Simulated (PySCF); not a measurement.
All values below come from PBE-D3(BJ)/def2-TZVP // B3LYP-D3(BJ)/def2-TZVP (PySCF). Isolated molecules, 0 K electronic values unless said otherwise. 

Reference species (SMILES): `FC(F)F` (neutral, multiplicity 1).

| Item | Value |
|---|---|
| dipole moment | 1.47 D |

Changed species: `FC(F)(F)F` (whole molecule; the reference has whole molecule).

Task: Give the shifts of the dipole moment.

Result: the dipole moment decreases by 1.47 D, to 0.00 D.
